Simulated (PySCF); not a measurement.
# Identify the compound

Molecular formula: C₃H₃NO. Simulated spectra:

¹H NMR (600 MHz, computed): δ 8.56 (m, 1H), 8.34 (m, 1H), 6.44 (m, 1H).

¹³C{¹H} NMR (computed): δ 164.3 (CH), 154.8 (CH), 108.1 (CH).

Isolated molecule, one computed conformer, no relativistic terms. GIAO B97-2/pcSseg-2 shieldings; PBE0-D3(BJ)/def2-TZVP geometry; PySCF 2.14.0 with density-fitted response routines.

δ = σ(ref) − σ, references computed at the same level: TMS for ¹H and ¹³C.

**Question.** Which of these isomers gave the spectra?
A. c1cnoc1
B. c1cocn1
C. CC(=O)C#N

**Answer.** A. 

- Rings plus π bonds: 3 (1 ring in the answer).
- 3 carbon signals for 3 carbons: no two carbons are equivalent.
- Carbon types of the structure: 3 × CH, which accounts for all hydrogens.
- δC 164.3: aromatic CH next to the ring oxygen.
- δC 154.8: aromatic CH next to a ring nitrogen; the adjacent pyridine-type nitrogen withdraws density from it.
- δC 108.1: aromatic CH.
- δH 8.56: hydrogen on an aromatic CH next to the ring oxygen; it sits in the deshielding region of the aromatic ring current.
- δH 8.34: hydrogen on an aromatic CH next to a ring nitrogen; ring current plus the neighbouring ring nitrogen.

The others: c1cocn1 has carbons computed at 157.2, 144.7, 135.1; CC(=O)C#N would give 1 signal for carbon-bound and other non-exchanging H, not 3.

Shifts are as computed. Against solution values, carbons near 30 ppm lie about +3 ppm off and those near 130 ppm about +7 ppm. Of 1211 compounds with measured shifts, 218 miss one by over three times the rms of a fit or turn the order of signals round; such compounds aren't used in these exercises. Multiplicities follow the n + 1 count of equivalent neighbours, as no J values were calculated; m marks all less simple cases, F and P coupling included.

Time and hardware: 3 timed runs behind this (B97-2/pcSseg-2 NMR shielding; inputs of 8 atoms) took 13 to 26 s of wall time each, on one thread of various AMD EPYC and Arm Neoverse processors. The hosts were shared with other jobs.
